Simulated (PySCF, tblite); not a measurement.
# C2H4F2O, a small molecule taken as a stand-in for a surface group (C site with back bonds C, O, F): NMR shifts, core binding energies, electronic excitations and spin-spin couplings

Aim: the NMR shifts, core binding energies, electronic excitations and spin-spin couplings of `CC(O)(F)F`.

Computed with tblite 0.8.0 and PySCF 2.14.0; each step states its level. No surroundings beyond the atoms listed, unless a continuum is named. Atoms count from 0, parts from 1.

### 1 The system as given

9 atoms, charge 0, multiplicity 1; geometry: distance geometry start.

### 2 Relaxing the cluster with GFN2-xTB

Job settings and geometry (Å):

```
{"job": {"kind": "relax", "xc": "GFN2-xTB", "basis": "xTB"}, "charge": 0, "multiplicity": 1}
C      0.426086     0.360614     0.138283
C     -0.954485    -0.180276    -0.127019
O      1.365957    -0.405569    -0.551333
F      0.435170     1.629200    -0.467833
F      0.657009     0.505605     1.456394
H     -1.415277     0.367717    -0.963992
H     -1.578050    -0.077358     0.789009
H     -0.895532    -1.258750    -0.324981
H      1.968448    -0.923607     0.058394
```

With the program's defaults for keys left out, this is: GFN2-xTB geometry optimisation, gas phase.

The run is started by

```console
$ OMP_NUM_THREADS=1 python cluster_run.py task.json out
```

This one command runs all jobs of the session in turn.

Log:

```text
step      E/eV     max force
  0    -540.27462    1.974
  1    -540.41209    0.905
  2    -540.45265    0.502
  3    -540.47543    0.442
  4    -540.49128    0.349
  5    -540.50210    0.335
  6    -540.51071    0.303
  7    -540.51680    0.224
  8    -540.52194    0.191
  9    -540.52691    0.234
 10    -540.53170    0.231
 11    -540.53687    0.238
 12    -540.54396    0.285
 13    -540.55410    0.439
 14    -540.56774    0.549
 15    -540.58683    0.483
 16    -540.60859    0.544
 17    -540.62452    1.006
 18    -540.62655    1.507
 19    -540.66761    0.449
 20    -540.68627    0.317
 21    -540.70464    1.093
 22    -540.71711    0.275
 23    -540.72294    0.247
 24    -540.73362    0.579
 25    -540.73804    0.141
 26    -540.73961    0.140
 27    -540.74118    0.085
 28    -540.74204    0.081
 29    -540.74331    0.085
 30    -540.74392    0.066
 31    -540.74434    0.051
 32    -540.74464    0.048
 33    -540.74497    0.055
 34    -540.74529    0.058
 35    -540.74568    0.062
 36    -540.74624    0.082
 37    -540.74711    0.088
 38    -540.74830    0.093
 39    -540.74962    0.111
 40    -540.75093    0.134
 41    -540.75247    0.142
 42    -540.75456    0.155
 43    -540.75716    0.209
 44    -540.76028    0.219
 45    -540.76395    0.173
 46    -540.76716    0.141
 47    -540.76948    0.141
 48    -540.76552    0.439
 49    -540.77211    0.087
 50    -540.77313    0.075
 51    -540.77544    0.097
 52    -540.77598    0.049
 53    -540.77621    0.043
 54    -540.77637    0.041
 55    -540.77645    0.034
 56    -540.77654    0.021
 57    -540.77659    0.018
 58    -540.77662    0.010
 59    -540.77664    0.009
 60    -540.77665    0.009
 61    -540.77666    0.007
```

The steps of the relaxation: (the energy doesn't fall at every step)

```csv
step,energy from step 0 (eV),largest force (eV/Å)
0,0.0000,1.9741
2,-0.1780,0.5016
4,-0.2167,0.3484
6,-0.2361,0.3024
8,-0.2473,0.1913
10,-0.2571,0.2310
12,-0.2693,0.2856
14,-0.2931,0.5490
16,-0.3340,0.5441
18,-0.3519,1.5073
20,-0.4117,0.3167
22,-0.4425,0.2758
24,-0.4590,0.5792
26,-0.4650,0.1399
28,-0.4674,0.0812
30,-0.4693,0.0663
32,-0.4700,0.0478
34,-0.4707,0.0580
36,-0.4716,0.0816
38,-0.4737,0.0925
40,-0.4763,0.1345
42,-0.4799,0.1558
44,-0.4857,0.2187
46,-0.4925,0.1404
48,-0.4909,0.4397
50,-0.4985,0.0748
52,-0.5014,0.0490
54,-0.5018,0.0412
56,-0.5019,0.0206
58,-0.5020,0.0105
60,-0.5020,0.0088
61,-0.5020,0.0075
```

Close pairs (by a distance rule), those that changed most:

```csv
bond,before (Å),after (Å),change (Å)
C0–O2,1.395,1.339,-0.056
O2–H8,1.002,0.968,-0.033
C0–F3,1.406,1.374,-0.032
C0–F4,1.346,1.374,+0.028
C1–H6,1.113,1.086,-0.027
C1–H5,1.101,1.085,-0.016
C1–H7,1.098,1.085,-0.013
C0–C1,1.506,1.511,+0.005
```

### 3 Optimising the geometry at PBE0-D3(BJ)/def2-SVP

Job settings and geometry (Å):

```
{"job": {"xc": "PBE0", "basis": "def2-SVP", "d3": "d3bj", "grid": 2, "kind": "geom", "shake": 0.01}, "charge": 0, "multiplicity": 1}
C      0.419693     0.168039     0.174838
C     -1.036861    -0.191847    -0.135752
O      1.258271    -0.509709    -0.565892
F      0.624082     1.543134    -0.026010
F      0.660249     0.034653     1.500435
H     -1.227966     0.001104    -1.188201
H     -1.688785     0.409239     0.479557
H     -1.149945    -1.236172     0.082108
H      2.185510    -0.241590    -0.329633
```

Log:

```text
step   0  E = -352.92316520  max force = 0.042846
step   1  E = -352.92419294  max force = 0.030921
step   2  E = -352.92700566  max force = 0.008075
step   3  E = -352.92753870  max force = 0.003091
step   4  E = -352.92761327  max force = 0.000652
step   5  E = -352.92766042  max force = 0.001793
step   6  E = -352.92770350  max force = 0.002185
step   7  E = -352.92772349  max force = 0.001121
step   8  E = -352.92772945  max force = 0.000260
optimisation converged
```

Wall time 52 s (1 thread of Arm Neoverse N1, shared host); peak memory 0.49 GiB.

Along the way:

```csv
step,energy from step 0 (eV),largest force component (eV/Å)
0,0.0000,2.2032
1,-0.0280,1.5900
2,-0.1045,0.4152
3,-0.1190,0.1589
4,-0.1210,0.0335
5,-0.1223,0.0922
6,-0.1235,0.1124
7,-0.1240,0.0576
8,-0.1242,0.0134
```

Distances of close pairs at the start and the end, largest changes first:

```csv
bond,before (Å),after (Å),change (Å)
C0–O2,1.308,1.352,+0.044
C0–F3,1.405,1.362,-0.043
C0–C1,1.532,1.500,-0.032
O2–H8,0.994,0.967,-0.027
C1–H7,1.073,1.097,+0.024
C1–H6,1.079,1.097,+0.018
C1–H5,1.087,1.097,+0.010
C0–F4,1.354,1.361,+0.008
```

The final coordinates are the input of the step that follows.

```csv
at the end point,value
point group (found at 0.08 Å tolerance),Cs
"rotational constants (GHz, main isotopes)","5.514, 5.174, 5.165"
dipole moment (D),0.73
```

### 4 Nuclear shieldings: PBE0/pcSseg-2

Job settings and geometry (Å):

```
{"job": {"kind": "nmr", "xc": "PBE0", "basis": "pcSseg-2"}, "charge": 0, "multiplicity": 1}
C      0.361693    -0.085435     0.313697
C     -0.868320     0.410007    -0.387114
O      1.021344    -0.990654    -0.442897
F      1.187351     0.953054     0.620489
F      0.035949    -0.633271     1.516621
H     -0.586230     0.872892    -1.340874
H     -1.372616     1.149891     0.246519
H     -1.544849    -0.432264    -0.578432
H      1.811594    -1.265831     0.041492
```

With the program's defaults for keys left out, this is: GIAO PBE0/pcSseg-2 NMR shielding, non-relativistic, gas phase.

Log:

```text
coarse grid: 7912 points
cycle   1  E = -353.2061399743  dE =  6.947e-01  |g| = 9.298e-01  |ddm| = 1.878e+00
cycle   2  E = -353.0896488349  dE =  1.165e-01  |g| = 1.295e+00  |ddm| = 9.440e-01
cycle   3  E = -353.3461215104  dE = -2.565e-01  |g| = 6.208e-02  |ddm| = 5.630e-01
cycle   4  E = -353.3467688427  dE = -6.473e-04  |g| = 2.963e-02  |ddm| = 5.226e-02
cycle   5  E = -353.3469687827  dE = -1.999e-04  |g| = 3.828e-03  |ddm| = 1.900e-02
cycle   6  E = -353.3469714467  dE = -2.664e-06  |g| = 8.562e-04  |ddm| = 2.368e-03
final grid: 78320 points
cycle   7  E = -353.3423845877  dE = -9.187e-05  |g| = 7.091e-03  |ddm| = 2.741e-02
cycle   8  E = -353.3423788534  dE =  5.734e-06  |g| = 9.285e-03  |ddm| = 7.161e-03
cycle   9  E = -353.3423940056  dE = -1.515e-05  |g| = 6.133e-04  |ddm| = 3.940e-03
cycle  10  E = -353.3423940507  dE = -4.508e-08  |g| = 2.981e-04  |ddm| = 4.230e-04
cycle  11  E = -353.3423940674  dE = -1.672e-08  |g| = 3.917e-05  |ddm| = 1.665e-04
cycle  12  E = -353.3423940676  dE = -1.768e-10  |g| = 2.136e-05  |ddm| = 2.774e-05
converged SCF energy = -353.3423940676

GIAO shielding tensors (ppm)
atom      isotropic    diamagn.    paramagn.     s11        s22        s33       span
  0 C       51.723     237.615    -185.892     41.697     53.058     60.414     18.717
  1 C      161.487     243.998     -82.511    148.384    149.247    186.830     38.445
  2 O      205.606     385.886    -180.280    151.113    196.355    269.352    118.240
  3 F      244.002     470.614    -226.613    149.427    238.440    344.137    194.711
  4 F      243.995     470.649    -226.653    148.743    239.568    343.675    194.932
  5 H       29.652      29.344       0.308     26.145     27.776     35.035      8.889
  6 H       29.714      29.288       0.426     26.314     27.898     34.930      8.616
  7 H       29.646      29.340       0.306     26.159     27.761     35.017      8.858
  8 H       28.491      30.107      -1.617     22.307     24.507     38.658     16.351
```

Run time: 35 s. Hardware: 1 thread of Arm Neoverse N1, shared host; peak memory 0.83 GiB.

Shifts follow as δ = σ(reference) − σ, with reference shieldings (ppm) from runs at the same level and on the same kind of geometry: ¹H TMS 31.25, ¹³C TMS 184.1, ¹⁹F CFCl3 175.8, ¹⁷O H2O 328.2. The references are single molecules in the gas phase, so shifts against H2O, NH3, PH3, H3PO4 or CFCl3 are not on the usual liquid scales and can be off by tens of ppm. Atoms listed in one row are averaged.

```csv
atoms,environment,σ (ppm),δ (ppm)
C0,"carbon bonded to C, 2 F, O",51.7,132.4
C1,"carbon bonded to C, 3 H",161.5,22.6
H8,hydrogen on an oxygen bonded to C,28.49,2.75
"H5, H7",hydrogen on a carbon bonded to C,29.65,1.60
H6,hydrogen on a carbon bonded to C,29.71,1.53
O2,"oxygen bonded to C, H",205.6,122.5
"F3, F4",fluorine bonded to C,244.0,-68.2
```

Charges from the same density, by scheme (e):

```csv
atoms,Mulliken,IAO,Hirshfeld,ESP fit
C0,0.62,0.74,0.23,0.78
C1,-0.07,-0.46,-0.14,-0.59
O2,-0.36,-0.52,-0.21,-0.60
"F3, F4",-0.28,-0.32,-0.12,-0.28
```

Mayer bond orders: C0–C1 0.98, C0–O2 1.15, C0–F3 0.98, C0–F4 0.98.

### 5 Core holes by ΔSCF: SCAN, X2C

The job, as its differences from that of step 4:

```diff
@@ -1,2 +1,2 @@
-{"job": {"kind": "nmr", "xc": "PBE0", "basis": "pcSseg-2"}, "charge": 0, "multiplicity": 1}
+{"job": {"kind": "xps", "holes": 5}, "charge": 0, "multiplicity": 1}
 C      0.361693    -0.085435     0.313697
```

With the program's defaults for keys left out, this is: delta-SCF UKS SCAN, pcX-2 on the ionised atom, pcseg-1 elsewhere, spin-free X2C.

Log:

```text
ground state, core basis on atom 0 (C), 121 functions
  cycle   1  E = -353.52808861  |g| = 8.61e-01
  cycle   2  E = -353.34018368  |g| = 1.37e+00
  cycle   3  E = -353.65303642  |g| = 1.01e-01
  cycle   4  E = -353.65508570  |g| = 3.58e-02
  cycle   5  E = -353.65537734  |g| = 5.66e-03
  cycle   6  E = -353.65538010  |g| = 5.02e-03
  cycle   7  E = -353.65538455  |g| = 1.14e-03
  cycle   8  E = -353.65538554  |g| = 3.13e-04
  E(ground) = -353.65367173 Eh
hole in C 1s of atom 0
  cycle   1  E = -342.20006251  |g| = 1.50e+00
  cycle   2  E = -340.87990120  |g| = 2.39e+00
  cycle   3  E = -342.65111136  |g| = 4.87e-01
  cycle   4  E = -342.71356622  |g| = 2.09e-01
  cycle   5  E = -342.72744732  |g| = 4.62e-02
  cycle   6  E = -342.72810373  |g| = 2.42e-02
  cycle   7  E = -342.72830258  |g| = 9.31e-03
  cycle   8  E = -342.72833804  |g| = 3.23e-03
  cycle   9  E = -342.72834519  |g| = 1.52e-03
  cycle  10  E = -342.72834795  |g| = 3.63e-04
  E(ion) = -342.72903914 Eh   <S^2> = 0.7727   hole on atom = 1.000   binding energy = 297.274 eV
ground state, core basis on atom 1 (C), 121 functions
  cycle   1  E = -353.64341169  |g| = 6.02e-02
  cycle   2  E = -353.64337266  |g| = 2.72e-02
  cycle   3  E = -353.64341823  |g| = 2.33e-02
  cycle   4  E = -353.64352076  |g| = 5.08e-03
  cycle   5  E = -353.64352551  |g| = 7.18e-04
  cycle   6  E = -353.64352529  |g| = 1.36e-04
  E(ground) = -353.64276735 Eh
hole in C 1s of atom 1
  cycle   1  E = -342.38411073  |g| = 1.50e+00
  cycle   2  E = -341.90727581  |g| = 1.69e+00
  cycle   3  E = -342.88421707  |g| = 3.51e-01
  cycle   4  E = -342.91172003  |g| = 2.22e-01
  cycle   5  E = -342.92660114  |g| = 3.85e-02
  cycle   6  E = -342.92696456  |g| = 1.71e-02
  cycle   7  E = -342.92705660  |g| = 7.69e-03
  cycle   8  E = -342.92707856  |g| = 2.79e-03
  cycle   9  E = -342.92708308  |g| = 7.77e-04
  cycle  10  E = -342.92708355  |g| = 2.42e-04
  E(ion) = -342.92715311 Eh   <S^2> = 0.7667   hole on atom = 1.000   binding energy = 291.587 eV
ground state, core basis on atom 2 (O), 121 functions
  cycle   1  E = -353.67195228  |g| = 9.41e-02
  cycle   2  E = -353.67181912  |g| = 4.01e-02
  cycle   3  E = -353.67173586  |g| = 4.63e-02
  cycle   4  E = -353.67207975  |g| = 4.43e-03
  cycle   5  E = -353.67208133  |g| = 1.10e-03
  cycle   6  E = -353.67208213  |g| = 1.98e-04
  E(ground) = -353.66942148 Eh
hole in O 1s of atom 2
  cycle   1  E = -333.02617636  |g| = 2.21e+00
  cycle   2  E = -332.56189744  |g| = 2.21e+00
  cycle   3  E = -333.72213444  |g| = 5.53e-01
  cycle   4  E = -333.76866466  |g| = 3.85e-01
  cycle   5  E = -333.81452628  |g| = 4.29e-02
  cycle   6  E = -333.81506795  |g| = 1.56e-02
  cycle   7  E = -333.81517970  |g| = 3.55e-03
  cycle   8  E = -333.81518572  |g| = 1.20e-03
  cycle   9  E = -333.81518607  |g| = 5.46e-04
  cycle  10  E = -333.81518597  |g| = 2.89e-04
  E(ion) = -333.81466395 Eh   <S^2> = 0.7614   hole on atom = 1.000   binding energy = 540.275 eV
ground state, core basis on atom 3 (F), 121 functions
  cycle   1  E = -353.68717637  |g| = 1.26e-01
  cycle   2  E = -353.68601348  |g| = 1.02e-01
  cycle   3  E = -353.68711438  |g| = 6.22e-02
  cycle   4  E = -353.68774157  |g| = 6.09e-03
  cycle   5  E = -353.68774700  |g| = 9.52e-04
  cycle   6  E = -353.68774643  |g| = 8.66e-05
  E(ground) = -353.68887427 Eh
hole in F 1s of atom 3
  cycle   1  E = -327.32259805  |g| = 2.58e+00
  cycle   2  E = -327.10870968  |g| = 2.24e+00
  cycle   3  E = -328.08793457  |g| = 5.84e-01
  cycle   4  E = -328.14402962  |g| = 4.15e-01
  cycle   5  E = -328.20346377  |g| = 3.35e-02
  cycle   6  E = -328.20376604  |g| = 1.61e-02
  cycle   7  E = -328.20389170  |g| = 3.17e-03
  cycle   8  E = -328.20389546  |g| = 1.82e-03
  cycle   9  E = -328.20389600  |g| = 7.76e-04
  cycle  10  E = -328.20389604  |g| = 1.40e-04
  E(ion) = -328.21218243 Eh   <S^2> = 0.7570   hole on atom = 1.000   binding energy = 693.256 eV
```

Wall time 29 s (1 thread of Arm Neoverse N1, shared host); peak memory 0.41 GiB.

Binding energies by hole, beside the orbital energy of the ground state; the difference holds orbital relaxation and, for a density functional, its self-interaction error:

```csv
hole,stands for,environment,ΔSCF (eV),−ε (eV),⟨S²⟩
C1s on C0,C0,"carbon bonded to C, 2 F, O",297.27,279.4,0.773
C1s on C1,C1,"carbon bonded to C, 3 H",291.59,274.0,0.767
O1s on O2,O2,"oxygen bonded to C, H",540.28,517.8,0.761
F1s on F3,"F3, F4",fluorine bonded to C,693.26,667.0,0.757
```

Each hole run stands for the others of its class of like atoms.

### 6 Excited states and response: CAM-B3LYP/def2-SVPD

The job, as its differences from that of step 5:

```diff
@@ -1,2 +1,2 @@
-{"job": {"kind": "xps", "holes": 5}, "charge": 0, "multiplicity": 1}
+{"job": {"kind": "uv", "xc": "CAM-B3LYP", "basis": "def2-SVPD", "nstates": 6, "ntriplets": 2, "ip": true}, "charge": 0, "multiplicity": 1}
 C      0.361693    -0.085435     0.313697
```

Method: TDDFT CAM-B3LYP/def2-SVPD, vertical, gas phase, core orbitals frozen in the response.

Log:

```text
coarse grid: 7912 points
cycle   1  E = -352.9973834454  dE =  7.254e-01  |g| = 9.041e-01  |ddm| = 3.510e+00
cycle   2  E = -352.9583046387  dE =  3.908e-02  |g| = 1.079e+00  |ddm| = 1.875e+00
cycle   3  E = -353.1454147479  dE = -1.871e-01  |g| = 4.697e-02  |ddm| = 1.020e+00
cycle   4  E = -353.1457930183  dE = -3.783e-04  |g| = 1.940e-02  |ddm| = 8.672e-02
cycle   5  E = -353.1458740734  dE = -8.106e-05  |g| = 4.923e-03  |ddm| = 2.645e-02
cycle   6  E = -353.1458790524  dE = -4.979e-06  |g| = 1.552e-03  |ddm| = 7.186e-03
final grid: 78320 points
cycle   7  E = -353.2016274168  dE = -2.227e-05  |g| = 5.513e-03  |ddm| = 3.400e-02
cycle   8  E = -353.2016247522  dE =  2.665e-06  |g| = 7.005e-03  |ddm| = 9.537e-03
cycle   9  E = -353.2016325154  dE = -7.763e-06  |g| = 2.808e-04  |ddm| = 4.800e-03
cycle  10  E = -353.2016325287  dE = -1.330e-08  |g| = 1.657e-04  |ddm| = 4.755e-04
cycle  11  E = -353.2016325344  dE = -5.797e-09  |g| = 3.340e-05  |ddm| = 2.099e-04
cycle  12  E = -353.2016325346  dE = -1.962e-10  |g| = 9.473e-06  |ddm| = 3.698e-05
converged SCF energy = -353.2016325346

Static polarisability (au): isotropic 33.105, principal 31.567 32.269 35.479

Singlet excitations
state   eV       nm        f      main configurations
  1   8.8067    140.8   0.01509   H->L 0.84, H->L+1 0.11
  2  10.2255    121.3   0.01735   H-1->L 0.52, H-2->L 0.35
  3  10.3422    119.9   0.00124   H->L+1 0.68, H->L+4 0.13, H->L 0.12
  4  10.4211    119.0   0.11896   H-2->L 0.47, H-1->L 0.42
  5  10.7844    115.0   0.00847   H-3->L 0.82
  6  11.1244    111.5   0.05015   H-1->L+1 0.30, H-4->L 0.18, H->L+2 0.14

Triplet excitations (Tamm-Dancoff, eV): 8.4410 9.9117
Vertical ionisation energy (delta-SCF) = 12.8795 eV
```

Run time: 78 s. Hardware: 1 thread of Arm Neoverse N1, shared host; peak memory 0.61 GiB.

The orbitals next to the gap, with their largest atomic shares:

```csv
orbital,eV,atoms
HOMO−3,-12.80,"F3 26 %, F4 26 %, C1 26 %"
HOMO−2,-12.75,"O2 44 %, C1 16 %, F3 10 %"
HOMO−1,-12.29,"F4 25 %, F3 24 %, C1 24 %"
HOMO,-11.49,"O2 69 %, F4 11 %, F3 10 %"
LUMO,1.05,"O2 29 %, H8 18 %, C0 14 %"
LUMO+1,1.91,"C1 22 %, O2 21 %, H7 12 %"
LUMO+2,2.74,"F4 23 %, F3 23 %, O2 19 %"
```

With each of the 6 states as a Gaussian band of 0.4 eV half-width at 1/e, the curve within the window shown has maxima at 141 nm (ε 610), 119 nm (ε 5,600) L/(mol cm). Beyond the last state computed it falls off for lack of states. The curve at chosen wavelengths:

nm, ε (L/mol/cm) and a bar:
```
      109       1193 ######
      111       2122 ###########
      112       2441 #############
      114       2923 ###############
      116       3905 #####################
      117       4608 #########################
      119       5621 ##############################
      121       5138 ###########################
      122       4367 #######################
      124       2519 #############
      126       1103 ######
      127        665 ###
      129        210 #
      131         81 
      133        103 
      134        150 
      136        295 #
      138        466 ##
      139        537 ##
      141        610 ###
      143        568 ###
      144        512 ##
      146        365 ##
      148        222 #
      149        164 
      151         80
```

Ground-state properties from the same run:

```csv
property,computed
dipole moment (D),0.87
polarisability (Å³),4.91
HOMO–LUMO gap (eV),12.55
−ε(HOMO) (eV),11.49
```

[end of part 1 of 2]
